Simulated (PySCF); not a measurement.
# CN− (cyanide) at CCSDT(Q)/STO-3G

What is the energy change on altering one bond length of CN− (cyanide) at CCSDT(Q)/STO-3G? Input form: a Python script.

Program for the calculation: PySCF 2.14.0.

23 further runs of the same task are left out: 13 that didn't finish, 10 set aside as unsound or not needed.

## (1) The molecule

The species is CN− (2 atoms), meant as a singlet with charge -1. As SMILES, `[C-]#N`. Geometry: relaxed at PBE0-D4/def2-TZVPD.

Bond lengths: C1–N2 1.170 Å.

## (2) A single-point energy at CCSDT(Q)/STO-3G

Contents of run.py:

```python
# [C-]#N
from pyscf import gto, cc

system = gto.Mole()
system.atom = '''
C      0.944296    -0.305569     0.486227
N     -0.944296     0.305569    -0.486227
'''
system.spin = 0
system.verbose = 4
system.basis = 'sto-3g'
system.charge = -1
system.max_memory = 1860
system.unit = 'bohr'
system.build()

mf = system.RHF()
mf.conv_tol = 1e-10
mf.kernel()
if not mf.converged:
    mf = mf.newton().run(mf.mo_coeff, mf.mo_occ)

mycc = cc.CCSDT(mf, frozen=2)
mycc.kernel()
e_bracket, e_q = mycc.ccsdt_q()
energy = mycc.e_tot + e_q
print('E(%s) = %.9f' % ('CCSDT(Q)', energy))
```

Command:

```sh
$ OMP_NUM_THREADS=1 python run.py
```

Standard output:

```text
PySCF version 2.14.0

[INPUT] num. atoms = 2
[INPUT] num. electrons = 14
[INPUT] charge = -1
[INPUT] spin (= nelec alpha-beta = 2S) = 0
[INPUT] symmetry False subgroup None
[INPUT] Mole.unit = bohr
[INPUT] Symbol           X                Y                Z      unit          X                Y                Z       unit  Magmom
[INPUT]  1 C      0.499699923563  -0.161700151164   0.257300247734 AA    0.944296000000  -0.305569000000   0.486227000000 Bohr   0.0
[INPUT]  2 N     -0.499699923563   0.161700151164  -0.257300247734 AA   -0.944296000000   0.305569000000  -0.486227000000 Bohr   0.0

nuclear repulsion = 19.0009535139385
number of shells = 6
number of NR pGTOs = 30
number of NR cGTOs = 10
basis = sto-3g
ecp = {}

******** <class 'pyscf.scf.hf.RHF'> ********
method = RHF
initial guess = minao
damping factor = 0
level_shift factor = 0
DIIS = <class 'pyscf.scf.diis.CDIIS'>
diis_start_cycle = 1
diis_space = 8
diis_damp = 0
SCF conv_tol = 1e-10
SCF conv_tol_grad = None
SCF max_cycles = 50
direct_scf = True
direct_scf_tol = 1e-13
Set gradient conv threshold to 1e-05
Initial guess from minao.
init E= -91.0725995667237
  HOMO = -0.198184089269636  LUMO = 0.238858767895537  gap/eV = 11.89254
cycle= 1 E= -90.9059418915453  delta_E= 0.167  |g|= 0.33  |ddm|= 2.25
  HOMO = 0.0599131268994322  LUMO = 0.812647283826081  gap/eV = 20.48294
cycle= 2 E= -90.9152744293586  delta_E= -0.00933  |g|= 0.296  |ddm|= 0.632
  HOMO = 0.0477546698201252  LUMO = 0.813086785709402  gap/eV = 20.82575
cycle= 3 E= -90.9374357723646  delta_E= -0.0222  |g|= 0.0143  |ddm|= 0.279
  HOMO = 0.0451179640872656  LUMO = 0.81411966061204  gap/eV = 20.92560
cycle= 4 E= -90.9375117849564  delta_E= -7.6e-05  |g|= 0.00196  |ddm|= 0.0376
  HOMO = 0.0452858606668918  LUMO = 0.813719524514644  gap/eV = 20.91015
cycle= 5 E= -90.9375132724373  delta_E= -1.49e-06  |g|= 0.000529  |ddm|= 0.0042
  HOMO = 0.0452892773729656  LUMO = 0.813819179226749  gap/eV = 20.91276
cycle= 6 E= -90.9375133628208  delta_E= -9.04e-08  |g|= 9.23e-06  |ddm|= 0.00127
  HOMO = 0.0452910760394458  LUMO = 0.813813496983186  gap/eV = 20.91256
cycle= 7 E= -90.9375133628474  delta_E= -2.66e-11  |g|= 2.6e-07  |ddm|= 2.08e-05
  HOMO = 0.045291103063507  LUMO = 0.813813500935941  gap/eV = 20.91256
Extra cycle  E= -90.9375133628473  delta_E= 2.84e-14  |g|= 7.39e-08  |ddm|= 4.43e-07
converged SCF energy = -90.9375133628473

******** <class 'pyscf.cc.rccsdt.RCCSDT'> ********
RCCSDT nocc = 5, nmo = 8
Allocating only the i<=j<=k part of the T3 amplitude in memory
frozen orbitals 2
max_cycle = 50
conv_tol = 1e-07
conv_tol_normt = 1e-06
diis with the T3 amplitude
diis_space = 6
diis_start_cycle = 0
diis_start_energy_diff = 1e+09
einsum_backend: numpy
_make_eris_incore_RCCSDT
blksize  5    blksize_oovv  4    blksize_oooo  4    blksize_vvvv  1

WARN: A large `blksize` is being used, which may cause large memory consumption
      for storing contraction intermediates. If memory is sufficient, consider using
      `pyscf.cc.rccsdt_highm.RCCSDT` instead.

WARN: A large `blksize_oovv` is being used, which may cause large memory consumption
      for storing contraction intermediates. If memory is sufficient, consider using
      `pyscf.cc.rccsdt_highm.RCCSDT` instead.

WARN: A large `blksize_oooo` is being used, which may cause large memory consumption
      for storing contraction intermediates. If memory is sufficient, consider using
      `pyscf.cc.rccsdt_highm.RCCSDT` instead.

Approximate memory usage estimate
    T3 memory                7.38 KB
    R3 memory                7.38 KB
    Symmetrized T3 memory    6.33 KB
    ERIs memory              32.0 KB
    T1-ERIs memory           32.0 KB
    Intermediates memory     32.0 KB
    Block workspace          30.4 KB
    T3 einsum buffer         30.4 KB
Total estimated memory        178 KB
Init t2, MP2 energy = -91.073717826378  E_corr(MP2) -0.136204463530
Init E_corr(RCCSDT) = -0.13620446353025
cycle =  1  E_corr(RCCSDT) = -0.131168250433  dE =  5.036213097164e-03  norm(d tamps) = 4.67424977e-02
cycle =  2  E_corr(RCCSDT) = -0.138901371956  dE = -7.733121522867e-03  norm(d tamps) = 2.73680891e-02
cycle =  3  E_corr(RCCSDT) = -0.138690311848  dE =  2.110601075955e-04  norm(d tamps) = 9.62227315e-03
cycle =  4  E_corr(RCCSDT) = -0.140298606363  dE = -1.608294514817e-03  norm(d tamps) = 5.31747243e-03
cycle =  5  E_corr(RCCSDT) = -0.140321805050  dE = -2.319868731299e-05  norm(d tamps) = 8.55523372e-04
cycle =  6  E_corr(RCCSDT) = -0.140302152863  dE =  1.965218796735e-05  norm(d tamps) = 1.46224609e-04
cycle =  7  E_corr(RCCSDT) = -0.140313059833  dE = -1.090697086920e-05  norm(d tamps) = 3.95202975e-05
cycle =  8  E_corr(RCCSDT) = -0.140310911979  dE =  2.147854527956e-06  norm(d tamps) = 1.23305740e-05
cycle =  9  E_corr(RCCSDT) = -0.140311133708  dE = -2.217294185758e-07  norm(d tamps) = 2.44580040e-06
cycle = 10  E_corr(RCCSDT) = -0.140311016292  dE =  1.174166146256e-07  norm(d tamps) = 7.62063974e-07
cycle = 11  E_corr(RCCSDT) = -0.140311003145  dE =  1.314642644745e-08  norm(d tamps) = 1.09216478e-07
RCCSDT converged
E(RCCSDT) = -91.07782436599258   E_corr = -0.1403110031452397
E_corr(same-spin) = -0.0260920277038573
E_corr(oppo-spin) = -0.114218975441382
_make_eris_incore_RCCSDT
[Q] correction = -1.080312436762e-03    (Q) correction = -1.057638422971e-03
E(CCSDT(Q)) = -91.078882004
```

Wall time 1.1 s (1 thread of Arm Neoverse V1, shared host); peak memory 0.12 GiB.

## (3) The distorted shape, same level

Contents of job.py:

```python
from pyscf import gto, cc

mol = gto.M(
    atom='C 1.299252 -0.420430 0.668997; N -0.499700 0.161700 -0.257300',
    charge=-1,
    basis='sto-3g',
    spin=0,
    max_memory=1860,
    verbose=3,
)

calc0 = mol.RHF()
calc0.conv_tol = 1e-10
calc0.kernel()
if not calc0.converged:
    calc0 = calc0.newton().run(calc0.mo_coeff, calc0.mo_occ)

mycc = cc.CCSDT(calc0, frozen=2)
mycc.kernel()
e_bracket, e_q = mycc.ccsdt_q()
energy = mycc.e_tot + e_q
print('E = %.10f Eh' % energy)
```

Command:

```sh
$ OMP_NUM_THREADS=1 python job.py
```

Standard output:

```text
converged SCF energy = -90.3823171063421
_make_eris_incore_RCCSDT

WARN: A large `blksize` is being used, which may cause large memory consumption
      for storing contraction intermediates. If memory is sufficient, consider using
      `pyscf.cc.rccsdt_highm.RCCSDT` instead.

WARN: A large `blksize_oovv` is being used, which may cause large memory consumption
      for storing contraction intermediates. If memory is sufficient, consider using
      `pyscf.cc.rccsdt_highm.RCCSDT` instead.

WARN: A large `blksize_oooo` is being used, which may cause large memory consumption
      for storing contraction intermediates. If memory is sufficient, consider using
      `pyscf.cc.rccsdt_highm.RCCSDT` instead.

RCCSDT converged
E(RCCSDT) = -90.79352980645518   E_corr = -0.4112127001130589
E_corr(same-spin) = -0.0466240333817042
E_corr(oppo-spin) = -0.364588666731355
_make_eris_incore_RCCSDT
E = -90.7825644201 Eh
```

Run time: 1.4 s. Hardware: 1 thread of Arm Neoverse V1, shared host; peak memory 0.12 GiB.

## (4) Results

Level: CCSDT(Q)/STO-3G, 2 core orbitals frozen.

```
                                                              quantity         value
                                             first shape: total energy  -91.07888 Eh
                      first shape: HOMO energy (Hartree–Fock orbitals)       1.23 eV
                      first shape: LUMO energy (Hartree–Fock orbitals)      22.14 eV
    first shape: HOMO–LUMO gap (to an unbound level, set by the basis)      20.91 eV
              first shape: correlation energy (2 core orbitals frozen)    -141.4 mEh
                                            first shape: T1 diagnostic         0.008
                                         distorted shape: total energy  -90.78256 Eh
                  distorted shape: HOMO energy (Hartree–Fock orbitals)       6.35 eV
                  distorted shape: LUMO energy (Hartree–Fock orbitals)      15.43 eV
distorted shape: HOMO–LUMO gap (to an unbound level, set by the basis)       9.08 eV
          distorted shape: correlation energy (2 core orbitals frozen)    -400.2 mEh
                                        distorted shape: T1 diagnostic         0.367
     energy change with the C1–N2 bond stretched from 1.170 to 2.105 Å      8.063 eV
```

**Reading.** With the C1–N2 bond stretched from 1.170 to 2.105 Å the energy rises by 8.06 eV (186 kcal/mol). The first shape isn't relaxed at this level, so the change isn't measured from a minimum. The minimal basis adds a large error of its own. The HOMO (first shape) lies at positive energy, 1.23 eV: the electron is unbound at this level or held by a compact basis; values depend on the basis. The T1 diagnostic (distorted shape) of 0.367 is above the customary mark for such species, so a single reference may not serve. The HOMO (distorted shape) lies at positive energy, 6.35 eV: the electron is unbound at this level or held by a compact basis; values depend on the basis.
